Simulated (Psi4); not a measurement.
# CH2N2 (methanediimine): HSE06/def2-TZVP

Aim: the energy change on altering one bond length of CH2N2 (methanediimine) at HSE06/def2-TZVP, from 2 runs. 

The results are computed with Psi4 1.11.

**1. The molecule**

The species is CH2N2 (5 atoms), meant as a singlet with charge 0. SMILES: `N=C=N`. Geometry: relaxed at PBE0-D4/def2-TZVP.

Bond lengths: N1–C2 1.217 Å, C2–N3 1.217 Å, N1–H4 1.010 Å, N3–H5 1.010 Å. Angles: N1–C2–N3 171.2°, C2–N1–H4 119.5°, C2–N3–H5 119.5°.

**2. Energy and gradient at HSE06/def2-TZVP**

Input file ch2n2.in:

```
memory 2200 MB

molecule system {
  0 1
  N     -1.223010    -0.197100    -0.034990
  C     -0.008090    -0.139620    -0.075660
  N      1.197320    -0.245880    -0.204970
  H     -1.767940     0.622550    -0.262140
  H      1.801730    -0.039940     0.577760
  symmetry c1
  no_reorient
  no_com
}

set globals {
  basis                def2-TZVP
  puream               true
  e_convergence        1e-09
  d_convergence        1e-08
  scf_type             pk
  dft_radial_points    99
  dft_spherical_points 590
}

e_tot, wfn = gradient('hse06', return_wfn=True)
oeprop(wfn, 'MULLIKEN_CHARGES', 'DIPOLE', 'QUADRUPOLE', title='HSE06')
print_variables()
```

Run with:

```bash
$ psi4 -n 1 ch2n2.in ch2n2.out
```

ch2n2.out:

```text
[...]
  Running in c1 symmetry.
[...]
  Nuclear repulsion =   60.379960303227129
[...]
  Multiplicity = 1
[...]
  Nalpha       = 11
  Nbeta        = 11
[...]
    Number of basis functions: 105
[...]
   @RKS iter   1:  -148.41457450065104   -2.30149e-01   7.79956e-03 ADIIS/DIIS
[...]
   @RKS iter  11:  -148.68674307659495    6.30962e-12   2.38087e-09 DIIS
[...]
  @RKS Final Energy:  -148.68674307659495
   => Energetics <=
    Nuclear Repulsion Energy =             60.3799603032271293
    One-Electron Energy =                -319.9901000318355955
    Two-Electron Energy =                 126.2981485456614479
    DFT Exchange-Correlation Energy =     -15.3747518936479217
    Empirical Dispersion Energy =           0.0000000000000000
    VV10 Nonlocal Energy =                  0.0000000000000000
    Total Energy =                       -148.6867430765949791
[...]
  -Total Gradient:
     Atom            X                  Y                   Z
    ------   -----------------  -----------------  -----------------
       1       -0.000508333024    -0.000502058725     0.000134996687
       2        0.000018401799     0.000330922585     0.000181709456
       3        0.000475818733    -0.000211147924    -0.000528476488
       4        0.000033831847     0.000302176522    -0.000090025215
       5       -0.000018859654     0.000093501970     0.000309069956
[...]
 Multipole Moments:
 ------------------------------------------------------------------------------------
     Multipole            Electronic (a.u.)      Nuclear  (a.u.)        Total (a.u.)
 ------------------------------------------------------------------------------------
 L = 1.  Multiply by 2.5417464519 to convert [e a0] to [Debye]
 Dipole X            :          0.4092830           -0.3677029            0.0415801
 Dipole Y            :          7.0602787           -6.3418642            0.7184146
 Dipole Z            :          3.8247604           -3.4356355            0.3891249
 Magnitude           :                                                    0.8180871
 L = 2.  Multiply by 1.3450342976 to convert [e a0^2] to [Debye ang]
 Quadrupole XX       :       -107.7351360           95.9814236          -11.7537124
 Quadrupole XY       :          3.9381227           -5.4966093           -1.5584866
[...]
  Mulliken Charges: (a.u.)
   Center  Symbol    Alpha    Beta     Spin     Total
       1     N     3.67669  3.67669  0.00000 -0.35338
       2     C     2.90918  2.90918  0.00000  0.18163
       3     N     3.67670  3.67670  0.00000 -0.35340
       4     H     0.36871  0.36871  0.00000  0.26258
       5     H     0.36872  0.36872  0.00000  0.26257
   Total alpha = 11.00000, Total beta = 11.00000, Total charge =  0.00000
  Variable Map:
  ----------------------------------------------------------------------------
  "CURRENT ENERGY"              =>    -148.686743076595
[...]
```

Run time: 26 s. Hardware: 1 thread of Intel Xeon 6975P-C (Granite Rapids), shared host; peak memory 0.93 GiB.

**3. The distorted shape, same level**

Input file input.inp:

```
memory 2.2 GB

molecule {
  0 1
  N     -0.787089    -0.852786     0.146720
  C      0.427831    -0.795306     0.106050
  N      1.633241    -0.901566    -0.023260
  H     -1.767940     0.622550    -0.262140
  H      2.237651    -0.695626     0.759470
  symmetry c1
}

set {
  puream               true
  e_convergence        1e-09
  d_convergence        1e-08
  scf_type             pk
  dft_radial_points    99
  dft_spherical_points 590
}

result, w = gradient('hse06/def2-TZVP', return_wfn=True)
```

Run with:

```bash
$ psi4 -n 1 input.inp input.out
```

input.out:

```text
[...]
  Running in c1 symmetry.
[...]
  Nuclear repulsion =   58.078420079110721
[...]
  Multiplicity = 1
[...]
  Nalpha       = 11
  Nbeta        = 11
[...]
    Number of basis functions: 105
[...]
   @RKS iter   1:  -148.11772375284943   -1.50664e-01   8.39426e-03 ADIIS/DIIS
[...]
   @RKS iter  13:  -148.55006161097279   -1.13687e-12   3.26781e-09 DIIS
[...]
    Orbital Energies [Eh]
    ---------------------
    Doubly Occupied:
       1A    -14.409343     2A    -14.396542     3A    -10.303313
       4A     -0.977732     5A     -0.898698     6A     -0.589326
       7A     -0.439825     8A     -0.420128     9A     -0.407663
      10A     -0.288441    11A     -0.283448
[...]
  @RKS Final Energy:  -148.55006161097279
   => Energetics <=
    Nuclear Repulsion Energy =             58.0784200791107210
    One-Electron Energy =                -315.4366852498317257
    Two-Electron Energy =                 124.0464409428963961
    DFT Exchange-Correlation Energy =     -15.2382373831482010
    Empirical Dispersion Energy =           0.0000000000000000
    VV10 Nonlocal Energy =                  0.0000000000000000
    Total Energy =                       -148.5500616109727900
[...]
 Multipole Moments:
 ------------------------------------------------------------------------------------
     Multipole            Electronic (a.u.)      Nuclear  (a.u.)        Total (a.u.)
 ------------------------------------------------------------------------------------
 L = 1.  Multiply by 2.5417464519 to convert [e a0] to [Debye]
 Dipole X            :          0.5558198           -0.3385649            0.2172550
 Dipole Y            :         -0.7081079            1.4570776            0.7489697
 Dipole Z            :          0.0634613            0.3100756            0.3735369
 Magnitude           :                                                    0.8646879
[...]
  -Total Gradient:
     Atom            X                  Y                   Z
    ------   -----------------  -----------------  -----------------
       1        0.046673230782    -0.043343720977     0.010837132124
       2        0.018273006808    -0.017817907587     0.002648339794
       3       -0.015608920961     0.002898442521     0.004411470209
       4       -0.049755300139     0.058205415605    -0.015666006696
       5        0.000424788847     0.000067344852    -0.002221297014
[...]
```

Wall time 29 s (1 thread of Intel Xeon 6975P-C (Granite Rapids), shared host); peak memory 0.93 GiB.

**4. What came out**

At HSE06/def2-TZVP:

| quantity | value |
| --- | --- |
| first shape: total energy | -148.68674 Eh |
| first shape: dipole moment | 2.08 D |
| first shape: HOMO energy | -7.88 eV |
| first shape: LUMO energy | 0.30 eV |
| first shape: HOMO–LUMO gap | 8.18 eV |
| first shape: largest force on an atom | 0.038 eV/Å |
| distorted shape: total energy | -148.55006 Eh |
| distorted shape: dipole moment | 2.20 D |
| distorted shape: HOMO energy | -7.71 eV |
| distorted shape: LUMO energy | -4.30 eV |
| distorted shape: HOMO–LUMO gap | 3.41 eV |
| distorted shape: largest force on an atom | 4.019 eV/Å |
| energy change with the N1–H4 bond stretched from 1.010 to 1.818 Å | 3.719 eV |

One bond (distorted shape) is far stretched, which a spin-restricted single reference describes badly; a broken-symmetry solution may lie lower. With the N1–H4 bond stretched from 1.010 to 1.818 Å the energy rises by 3.72 eV (359 kJ/mol). The first shape isn't relaxed at this level, so the change isn't measured from a minimum. A restricted reference can't describe the breaking bond well at this length. Mulliken charges (first shape) run from -0.35 on N3 to +0.26 on H4; they depend strongly on the basis.
